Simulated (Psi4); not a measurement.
# doublet [C4H6]+ at 5 levels

Aim: a comparison of 5 runs (U-r2SCAN/cc-pVDZ, U-revPBE/cc-pVDZ, UB3LYP/cc-pVDZ, UBHLYP/cc-pVDZ, UBLYP/cc-pVDZ) of doublet [C4H6]+. 

The results are computed with Psi4 1.11.

1 further run of the same task is left out (set aside as unsound or not needed).

## Step 1: The structure to begin with

[C4H6]+: 10 atoms, total charge +1, spin state doublet. SMILES of the parent species: `C1C2CC12`. Geometry: relaxed at PBE0-D4/def2-TZVP. That shape belongs to the parent species and isn't relaxed for this state.

Bond lengths: C1–C2 1.489 Å, C2–C3 1.489 Å, C1–C4 1.489 Å, C2–C4 1.478 Å, C3–C4 1.489 Å, C1–H5 1.086 Å, C1–H6 1.091 Å, C2–H7 1.078 Å, C3–H8 1.091 Å, C3–H9 1.086 Å, C4–H10 1.078 Å. Some angles: C1–C2–C3 98.3°, C1–C2–C4 60.3°, C3–C2–C4 60.3°, C2–C1–C4 59.5°, C2–C3–C4 59.5°, C1–C4–C2 60.3°, C1–C4–C3 98.3°, C2–C4–C3 60.3°, C1–C2–H7 130.1°, C3–C2–H7 130.1°.

## Step 2: The energy at U-r2SCAN/cc-pVDZ (run 1)

c4h6.xyz

```xyz
10
C4H6
C     -0.500360     0.926240    -0.506260
C     -0.480080    -0.553570    -0.339790
C      0.234320    -0.614330     0.965540
C      0.762290     0.222750    -0.147350
H     -0.581140     1.306650    -1.520300
H     -0.999060     1.537560     0.247130
H     -0.700790    -1.335320    -1.047900
H     -0.206710    -0.123920     1.834450
H      0.771970    -1.530770     1.190450
H      1.699560     0.164700    -0.675970
```

job.py

```python
import psi4

psi4.set_memory('2200 MB')
psi4.set_num_threads(1)
psi4.set_output_file('run.log', False)

with open('c4h6.xyz') as f:
    atoms = ''.join(f.readlines()[2:])
mol = psi4.geometry('1 2\n' + atoms + 'symmetry c1\nno_reorient\nno_com')

psi4.set_options({
    'basis': 'cc-pVDZ',
    'reference': 'uks',
    'puream': True,
    'e_convergence': 1e-09,
    'd_convergence': 1e-08,
    'scf_type': 'pk',
    'dft_radial_points': 99,
    'dft_spherical_points': 590,
    'maxiter': 100,
})

result, w = psi4.energy("r2scan", return_wfn=True)
psi4.oeprop(w, "MULLIKEN_CHARGES", "WIBERG_LOWDIN_INDICES", "DIPOLE")
print('E =', round(result, 9))
for k, v in sorted(psi4.core.scalar_variables().items()):
    print(f'{k:45s} {v:18.10f}')
```

On the command line:

```
python job.py
```

run.log:

```text
[...]
  Running in c1 symmetry.
[...]
  Nuclear repulsion =  116.967317409874767
[...]
  Multiplicity = 2
[...]
  Nalpha       = 15
  Nbeta        = 14
[...]
    Number of basis functions: 86
[...]
   @UKS iter   1:  -155.32432863385023    4.40939e-01   6.98748e-03 ADIIS/DIIS
[...]
   @UKS iter  13:  -155.52595327060260   -2.21689e-12   3.22035e-09 DIIS
[...]
   @S^2 Observed:                7.616440407E-01
[...]
  @UKS Final Energy:  -155.52595327060260
   => Energetics <=
    Nuclear Repulsion Energy =            116.9673174098747666
    One-Electron Energy =                -431.4867925064004339
    Two-Electron Energy =                 182.5568810590135342
    DFT Exchange-Correlation Energy =     -23.5633592330904875
    Empirical Dispersion Energy =           0.0000000000000000
    VV10 Nonlocal Energy =                  0.0000000000000000
    Total Energy =                       -155.5259532706025993
[...]
 Multipole Moments:
 ------------------------------------------------------------------------------------
     Multipole            Electronic (a.u.)      Nuclear  (a.u.)        Total (a.u.)
 ------------------------------------------------------------------------------------
 L = 1.  Multiply by 2.5417464519 to convert [e a0] to [Debye]
 Dipole X            :         -0.0727265            0.1527844            0.0800579
 Dipole Y            :          0.0848803           -0.1786925           -0.0938122
 Dipole Z            :          0.1250886           -0.2632388           -0.1381502
 Magnitude           :                                                    0.1851904
[...]
  Mulliken Charges: (a.u.)
   Center  Symbol    Alpha    Beta     Spin     Total
       1     C     2.93769  2.98892 -0.05123  0.07339
       2     C     3.22751  2.76357  0.46393  0.00892
       3     C     2.93769  2.98892 -0.05123  0.07339
       4     C     3.22760  2.76348  0.46412  0.00891
       5     H     0.43809  0.42842  0.00967  0.13349
       6     H     0.47015  0.36743  0.10272  0.16243
       7     H     0.42652  0.45171 -0.02518  0.12177
       8     H     0.47015  0.36742  0.10272  0.16243
       9     H     0.43809  0.42842  0.00967  0.13349
      10     H     0.42652  0.45171 -0.02519  0.12177
[...]
```

On the terminal:

```text
E = -155.525953271
CURRENT ENERGY                                   -155.5259532706
CURRENT REFERENCE ENERGY                         -155.5259532706
DD SOLVATION ENERGY                                 0.0000000000
DFT FUNCTIONAL TOTAL ENERGY                      -155.5259532706
DFT TOTAL ENERGY                                 -155.5259532706
DFT VV10 ENERGY                                     0.0000000000
DFT XC ENERGY                                     -23.5633592331
GRID ELECTRONS ALPHA                               15.0000006379
GRID ELECTRONS BETA                                14.0000004338
GRID ELECTRONS TOTAL                               29.0000010716
NUCLEAR REPULSION ENERGY                          116.9673174099
ONE-ELECTRON ENERGY                              -431.4867925064
PCM POLARIZATION ENERGY                             0.0000000000
PE ENERGY                                           0.0000000000
SCF ITERATION ENERGY                             -155.5259532706
SCF ITERATIONS                                     13.0000000000
SCF TOTAL ENERGY                                 -155.5259532706
TWO-ELECTRON ENERGY                               182.5568810590
XC GRID RADIAL POINTS                              99.0000000000
XC GRID SPHERICAL POINTS                          590.0000000000
XC GRID TOTAL POINTS                           547775.0000000000
```

It took 95 s on 1 thread of Intel Xeon Platinum 8375C at 2.90GHz (Ice Lake), shared host; peak memory 1.5 GiB.

## Step 3: A single-point energy at U-revPBE/cc-pVDZ (run 2)

input.dat

```
memory 2.2 GB

molecule system {
  1 2
  C
  C 1 R2
  C 2 R3 1 A3
  C 2 R4 3 A4 1 D4
  H 1 R5 2 A5 4 D5
  H 1 R6 5 A6 2 D6
  H 2 R7 4 A7 3 D7
  H 3 R8 2 A8 7 D8
  H 3 R9 8 A9 2 D9
  H 4 R10 2 A10 7 D10

  R2 = 1.489282
  R3 = 1.489277
  A3 = 98.33979
  R4 = 1.477562
  A4 = 60.26038
  D4 = 48.61164
  R5 = 1.086054
  A5 = 116.96331
  D5 = 106.90453
  R6 = 1.090876
  A6 = 114.49055
  D6 = -146.17489
  R7 = 1.07762
  A7 = 129.71318
  D7 = -119.37528
  R8 = 1.090878
  A8 = 119.06915
  D8 = -132.74394
  R9 = 1.086054
  A9 = 114.49021
  D9 = -145.41238
  R10 = 1.077629
  A10 = 129.72603
  D10 = -0.00017
  symmetry c1
}

set basis cc-pVDZ
set reference uks
set puream true
set e_convergence 1e-09
set d_convergence 1e-08
set scf_type pk
set dft_radial_points 99
set dft_spherical_points 590
set maxiter 100

energy('revpbe')
```

On the command line:

```
psi4 -i input.dat -o output.dat -n 1
```

output.dat:

```text
[...]
  Running in c1 symmetry.
[...]
  Nuclear repulsion =  116.967319342672866
[...]
  Multiplicity = 2
[...]
  Nalpha       = 15
  Nbeta        = 14
[...]
    Number of basis functions: 86
[...]
   @UKS iter   1:  -155.34111289953665    4.85658e-01   7.58432e-03 DIIS/ADIIS
[...]
   @UKS iter  12:  -155.58148827864619   -3.27418e-11   9.05378e-09 DIIS
[...]
   @S^2 Observed:                7.550172737E-01
[...]
    Orbital Energies [Eh]
    ---------------------
    Alpha Occupied:
       1A    -10.222106     2A    -10.221926     3A    -10.172955
       4A    -10.172927     5A     -1.144596     6A     -0.882879
       7A     -0.787408     8A     -0.783468     9A     -0.720561
      10A     -0.649966    11A     -0.632230    12A     -0.565250
      13A     -0.550128    14A     -0.538948    15A     -0.503524
    Alpha Virtual:
      16A     -0.208542    17A     -0.158925    18A     -0.131011
      19A     -0.116891    20A     -0.115771    21A     -0.100348
      22A     -0.077832    23A     -0.062052    24A     -0.026839
      25A     -0.014364    26A     -0.008260    27A      0.118770
[...]
  @UKS Final Energy:  -155.58148827864619
   => Energetics <=
    Nuclear Repulsion Energy =            116.9673193426728659
    One-Electron Energy =                -431.5461976519395080
    Two-Electron Energy =                 182.6162477235800168
    DFT Exchange-Correlation Energy =     -23.6188576929595513
    Empirical Dispersion Energy =           0.0000000000000000
    VV10 Nonlocal Energy =                  0.0000000000000000
    Total Energy =                       -155.5814882786461908
[...]
 Multipole Moments:
 ------------------------------------------------------------------------------------
     Multipole            Electronic (a.u.)      Nuclear  (a.u.)        Total (a.u.)
 ------------------------------------------------------------------------------------
 L = 1.  Multiply by 2.5417464519 to convert [e a0] to [Debye]
 Dipole X            :         -0.1676259            0.0590320           -0.1085939
 Dipole Y            :          0.1088031           -0.0382793            0.0705238
 Dipole Z            :          0.0940236           -0.0330786            0.0609450
 Magnitude           :                                                    0.1431102
[...]
```

Wall time 39 s (1 thread of Intel Xeon Platinum 8375C at 2.90GHz (Ice Lake), shared host); peak memory 1 GiB.

Runs 3 to 4 aren't shown in full; the table further down has their settings and results.

## Step 4: Energy and gradient at UBLYP/cc-pVDZ (run 5)

calc.inp

```
memory 2.2 GB

molecule {
  1 2
  C     -0.500360     0.926240    -0.506260
  C     -0.480080    -0.553570    -0.339790
  C      0.234320    -0.614330     0.965540
  C      0.762290     0.222750    -0.147350
  H     -0.581140     1.306650    -1.520300
  H     -0.999060     1.537560     0.247130
  H     -0.700790    -1.335320    -1.047900
  H     -0.206710    -0.123920     1.834450
  H      0.771970    -1.530770     1.190450
  H      1.699560     0.164700    -0.675970
  symmetry c1
  no_reorient
  no_com
}

set reference uks
set puream true
set e_convergence 1e-09
set d_convergence 1e-08
set scf_type pk
set dft_radial_points 99
set dft_spherical_points 590
set maxiter 100

e_tot, wfn = gradient('blyp/cc-pVDZ', return_wfn=True)
oeprop(wfn, 'LOWDIN_CHARGES', 'QUADRUPOLE', 'MAYER_INDICES')
print_variables()
```

On the command line:

```
psi4 calc.inp calc.out -n 1
```

calc.out:

```text
[...]
  Running in c1 symmetry.
[...]
  Nuclear repulsion =  116.967317409874767
[...]
  Multiplicity = 2
[...]
  Nalpha       = 15
  Nbeta        = 14
[...]
    Number of basis functions: 86
[...]
   @UKS iter   1:  -155.24130850178318    5.16894e-01   8.21387e-03 DIIS/ADIIS
[...]
   @UKS iter  12:  -155.52648714434673   -2.93028e-11   8.52112e-09 DIIS
[...]
   @S^2 Observed:                7.543316290E-01
[...]
    Orbital Energies [Eh]
    ---------------------
    Alpha Occupied:
       1A    -10.237382     2A    -10.237213     3A    -10.189276
       4A    -10.189245     5A     -1.132612     6A     -0.874316
       7A     -0.779327     8A     -0.776102     9A     -0.715237
      10A     -0.645168    11A     -0.627256    12A     -0.562537
      13A     -0.545835    14A     -0.534123    15A     -0.497843
    Alpha Virtual:
      16A     -0.205251    17A     -0.159037    18A     -0.133730
      19A     -0.118994    20A     -0.117663    21A     -0.099179
      22A     -0.078382    23A     -0.064279    24A     -0.028352
      25A     -0.017840    26A     -0.008596    27A      0.121516
[...]
  @UKS Final Energy:  -155.52648714434673
   => Energetics <=
    Nuclear Repulsion Energy =            116.9673174098747666
    One-Electron Energy =                -431.5532856698921478
    Two-Electron Energy =                 182.6256902147634946
    DFT Exchange-Correlation Energy =     -23.5662090990928874
    Empirical Dispersion Energy =           0.0000000000000000
    VV10 Nonlocal Energy =                  0.0000000000000000
    Total Energy =                       -155.5264871443467314
[...]
  -Total Gradient:
     Atom            X                  Y                   Z
    ------   -----------------  -----------------  -----------------
       1       -0.013664220135     0.013008724564     0.035865109849
       2        0.089275135695     0.025572475799    -0.017792338898
       3       -0.020231085381     0.026785801780     0.022701331908
       4       -0.055674502607    -0.064993249264    -0.040235141494
       5        0.002615043970    -0.006499318614     0.009278529100
       6        0.004795902180    -0.004076648830    -0.014544887710
       7        0.002174264598     0.010781488094     0.010199319933
       8        0.008152352384    -0.011114958832    -0.007819695141
       9       -0.004788594006     0.009023384656    -0.005551894452
      10       -0.012654004971     0.001511960333     0.007899165342
[...]
```

Wall time 47 s (1 thread of Intel Xeon Platinum 8375C at 2.90GHz (Ice Lake), shared host); peak memory 1 GiB.

## Step 5: All runs side by side

| run | level | task | energy (Eh) | HOMO energy (eV) | LUMO energy (eV) | ⟨S²⟩ | wall time |
| --- | --- | --- | --- | --- | --- | --- | --- |
| 1 | U-r2SCAN/cc-pVDZ | energy | -155.525953 | -14.16 | -12.18 | 0.762 | 95 s |
| 2 | U-revPBE/cc-pVDZ | energy | -155.581488 | -13.70 | -12.49 | 0.755 | 39 s |
| 3 | UB3LYP/cc-pVDZ | gradient | -155.614181 | -14.82 | -11.76 | 0.757 | 53 s |
| 4 | UBHLYP/cc-pVDZ | energy | -155.515998 | -16.36 | -10.25 | 0.764 | 41 s |
| 5 | UBLYP/cc-pVDZ | gradient | -155.526487 | -13.55 | -12.42 | 0.754 | 47 s |

## Step 6: Summary of results

| quantity | value |
| --- | --- |
| run 5: total energy | -155.52649 Eh |
| run 5: HOMO energy (highest over α and β) | -13.55 eV |
| run 5: LUMO energy (lowest over α and β) | -12.42 eV |
| run 5: ⟨S²⟩ | 0.754 |
| run 5: largest force on an atom | 4.863 eV/Å |

In words: Totals of different functionals can't be ranked against each other. All runs together took 4.6 min, the longest 95 s.
